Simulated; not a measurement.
An input meant for [AlFH3]- (AlH₃F⁻) (charge -1, singlet; atoms displaced at random, 0.15 Å in each coordinate).

```yaml
crystal:
  periodic: [false, false, false]
  atoms:
    - {symbol: Al, position_ang: [-0.048551, 0.299703, -0.050832]}
    - {symbol: F, position_ang: [0.220620, 0.179939, 3.136627]}
    - {symbol: H, position_ang: [2.764839, 0.361746, -1.360663]}
    - {symbol: H, position_ang: [-1.756416, 2.549827, -1.246492]}
    - {symbol: H, position_ang: [-1.238231, -2.659744, -0.912129]}
basis:
  gaussian: {orbitals: aug-cc-pVDZ}
total_charge: -1
hamiltonian: {xc: {name: CAM-B3LYP}}
scf: {lower_state_search: off}
```

```sh
$ dft run in.yaml --threads 4 --pin off --events-out ev --progress --plain --max-ram 3916MiB
```

Shortened log:

```
Functional definition: CAM-B3LYP
727 factors; their error is unknown
321 factors; integrals over basis functions are off by at most 3.1e-5 eV
mean field evaluation 1: about -9321.0378 eV, gradient 9.1e1 eV
mean field evaluation 2: about -9260.8311 eV, gradient 1.7e2 eV
mean field evaluation 4: about -9346.9466 eV, gradient 3.5e1 eV
mean field evaluation 8: about -9353.3811 eV, gradient 3.2e0 eV
mean field evaluation 16: about -9353.4813 eV, gradient 1.2e-3 eV
mean field -9353.48129796 eV, -343.7340976828 hartree, gradient 1.5e-6 eV, S^2 0.000000; 0 other end points of the search recorded, 0 dependent functions left out
reference -9353.48145732 eV, -343.7341035390 hartree; 13, 13 occupied and 64, 64 virtual orbitals, 727 factors
Total energy: -9353.48145732 eV, -343.7341035390 hartree
Checks for a lower state left out: stability, starts, cluster_reference, orbital_swaps, neighbouring_geometries, increment
```

In this input the coordinates are in bohr but typed as ångström. The calculation finished and met its thresholds. The result belongs to that input, not to the species as meant.

Timing: the run behind this (5 atoms in its input) took 0.4 s (wall time) on 4 threads of Arm Neoverse V2. The host was shared with other jobs. The program was a development build.
